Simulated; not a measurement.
Input (X2C-CCSD(T)/cc-pVTZ-DK):

Input:
```yaml
crystal:
  periodic: [false, false, false]
  atoms:
    - {symbol: C, position_ang: [-0.00358972, 0.00080934, 0.26295365]}
    - {symbol: Cl, position_ang: [-0.00984441, 1.69003269, -0.03627790]}
    - {symbol: Cl, position_ang: [1.46912032, -0.83620564, -0.00831232]}
    - {symbol: Cl, position_ang: [-1.45800895, -0.85411270, -0.04821695]}
basis:
  gaussian:
    orbitals: cc-pVTZ-DK
magnetization: {spin_polarized: true, initial_magnetization: 1}
correlation: {method: ccsd_t, electrons: outside_noble_gas}
```

Output:

```
WARN dft: RAYON_NUM_THREADS=4 ignored (pool sized by the plan → 4); use --threads N
Functional definition: HF
integrals: 0.40 GiB planned
793 factors; integrals over basis functions are off by at most 6.9e-4 eV
mean field: 0.67 GiB planned
mean field evaluation 1: about -38654.2693 eV, gradient 1.7e1 eV
mean field evaluation 2: about -38654.5685 eV, gradient 1.7e1 eV
mean field evaluation 4: about -38656.7460 eV, gradient 3.1e0 eV
mean field evaluation 8: about -38656.9945 eV, gradient 4.2e-1 eV
mean field evaluation 16: about -38657.0013 eV, gradient 3.1e-6 eV
mean field evaluation 32: about -38652.1568 eV, gradient 6.5e0 eV
mean field -38657.00127111 eV, -1420.6185940569 hartree, gradient 3.1e-6 eV, S^2 0.769754; 0 other end points of the search recorded, 0 dependent functions left out
16 core orbitals not correlated
reference -38657.00127111 eV, -1420.6185940569 hartree; 13, 12 occupied and 103, 104 virtual orbitals, 793 factors
second order -19.09793605 eV of doubles, -0.00000000 eV of singles
coupled cluster: 1.02 GiB planned
cycle   1  -19.77453822 eV  change   -6.8e-1 eV  update   9.9e-2
cycle   2  -20.24901242 eV  change   -4.7e-1 eV  update   3.0e-2
cycle   3  -20.36467386 eV  change   -1.2e-1 eV  update   1.8e-2
cycle   4  -20.36175210 eV  change    2.9e-3 eV  update   6.8e-3
cycle   5  -20.36027857 eV  change    1.5e-3 eV  update   3.0e-3
cycle   6  -20.36048023 eV  change   -2.0e-4 eV  update   8.1e-4
cycle   7  -20.36066928 eV  change   -1.9e-4 eV  update   2.6e-4
cycle   8  -20.36072579 eV  change   -5.7e-5 eV  update   1.1e-4
cycle   9  -20.36070298 eV  change    2.3e-5 eV  update   6.0e-5
cycle  10  -20.36066693 eV  change    3.6e-5 eV  update   3.2e-5
cycle  11  -20.36068275 eV  change   -1.6e-5 eV  update   1.9e-5
perturbative correction -0.94916535 eV, -0.0348811833 hartree
Total energy: -38678.31111922 eV, -1421.4017165304 hartree
Relativity: scalar
```
